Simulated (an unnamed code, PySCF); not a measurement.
Species: sum formula Si2N2H7, charge 0, multiplicity 2. It need not be the lowest isomer of its formula. 
Geometry from a B3LYP-D3(BJ)/def2-TZVP (unnamed code) optimisation:
```xyz
11

N      0.6534     1.9891    -0.4736
Si     0.9699     0.3504    -0.8983
Si    -0.2128    -0.9018     0.7593
N     -1.9226    -0.6830     0.7734
H     -0.2011     2.3794    -0.8733
H      2.4202     0.0682    -0.7690
H      0.5069    -0.0978    -2.2441
H      0.3216    -0.5216     2.0863
H      0.0571    -2.3357     0.4818
H     -2.3236     0.1777     1.1118
H     -2.4966    -1.0936     0.0539
```
Charge 0, spin multiplicity 2.


Wanted: enthalpy of formation at 298 K (from the atomisation energy, B3LYP-D3(BJ)/def2-TZVP harmonic zero-point and thermal terms from PySCF, and the atoms' enthalpies of formation in the G2/97 table, which holds older values for B and Si; no spin-orbit terms, and no core term in the frozen-core levels), in kcal/mol. Correlated levels leave the core frozen unless marked. UHF or UKS for open shells. Spin-orbit coupling is left out. Non-relativistic. The coupled-cluster limit lacks core correlation, which all-electron functionals hold. Basis-set limits of correlation are two-point, X^-3; Hartree-Fock from the larger set.

```
level                                        program  enthalpy of formation at 298 K (kcal/mol)
------------------------------------  --------------  -----------------------------------------
PBE0/STO-3G                                  unnamed                                     -116.8
BHLYP-D3(BJ)/def2-TZVPD              unnamed + dftd3                                       47.9
LC-wPBE/def2-TZVPD                           unnamed                                       43.1
RPA@PBE/cc-pV(T+d)Z                          unnamed                                       85.4
SCS-MP2/cc-pV(Q+d)Z                          unnamed                                       35.8
CCSD(T)/cc-pwCVTZ                            unnamed                                       62.2
CCSD(T)/CBS(cc-pV(T+d)Z,cc-pV(Q+d)Z)         unnamed                                       34.6
```
